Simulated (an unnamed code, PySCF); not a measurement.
Process, species as SMILES: C1CCC1 + 4 [H][H] (H2) -> 4 C (CH4)
Structures are relaxed separately at B3LYP-D3(BJ)/def2-TZVP in the unnamed code, one conformer each, not searched for the lowest. Frequencies are from PySCF.
Geometry of the first species:
SMILES: C1CCC1
```xyz
12

C     -0.0021     1.0817     0.1209
C      0.0007    -1.0808     0.1288
C     -1.0806    -0.0019    -0.1307
C      1.0820     0.0010    -0.1189
H      0.0003     1.9568    -0.5289
H     -0.0082     1.4196     1.1583
H      0.0054    -1.9605    -0.5146
H     -0.0045    -1.4112     1.1686
H     -1.9615    -0.0007     0.5111
H     -1.4091    -0.0061    -1.1712
H      1.9558     0.0045     0.5324
H      1.4217    -0.0023    -1.1558
```

Quantity: energy of full hydrogenation (enthalpy at 298 K, with B3LYP-D3(BJ) rigid-rotor harmonic-oscillator terms), in kcal/mol. Valence correlation only, unless marked. Spin-orbit coupling is left out. Non-relativistic. Basis-set limits of correlation are two-point, X^-3; Hartree-Fock from the larger set. [CCSD(T)-MP2]/basis is that difference in the basis named.

From measured enthalpies of formation at 298 K: -78.1 kcal/mol (C1CCC1 6.8, G2/97 table; [H][H] (H2) 0.0, ATcT 1.112; C (CH4) -17.8, ATcT 1.112). It holds spin-orbit effects, and any other conformers, which the calculations lack, and core correlation, which the frozen-core levels lack. This is an older compilation, not checked against later work.

| level | program | energy of full hydrogenation (kcal/mol) | error against measurement |
|---|---|---|---|
| HF/cc-pVQZ | unnamed code | -91.9 | -13.8 |
| PBE0/6-31G* | unnamed code | -82.0 | -3.9 |
| PBE0-D3(BJ)/def2-TZVPD | unnamed code + dftd3 | -78.5 | -0.4 |
| PBE0/def2-TZVP | unnamed code | -80.6 | -2.5 |
| PBE0/def2-QZVPP | unnamed code | -81.5 | -3.4 |
| HSE06-D4/def2-TZVPD | unnamed code + dftd4 | -78.5 | -0.4 |
| CAM-B3LYP/def2-TZVPD | unnamed code | -84.2 | -6.1 |
| wB97M-V/def2-TZVPD | unnamed code | -77.6 | 0.5 |
| wB97X-V/def2-TZVPD | unnamed code | -77.3 | 0.8 |
| B2GP-PLYP-D3(BJ)/def2-TZVPD | unnamed code + dftd3 | -79.0 | -0.9 |
| MP2/cc-pVDZ | unnamed code | -74.6 | 3.5 |
| RI-MP2/cc-pVQZ | unnamed code | -75.7 | 2.4 |
| SCS-MP2/STO-3G | unnamed code | -69.5 | 8.6 |
| SCS-MP2/6-31G | unnamed code | -79.5 | -1.4 |
| RI-MP2/CBS(cc-pVTZ,cc-pVQZ)+[CCSD(T)-MP2]/cc-pVTZ | unnamed code | -77.7 | 0.4 |
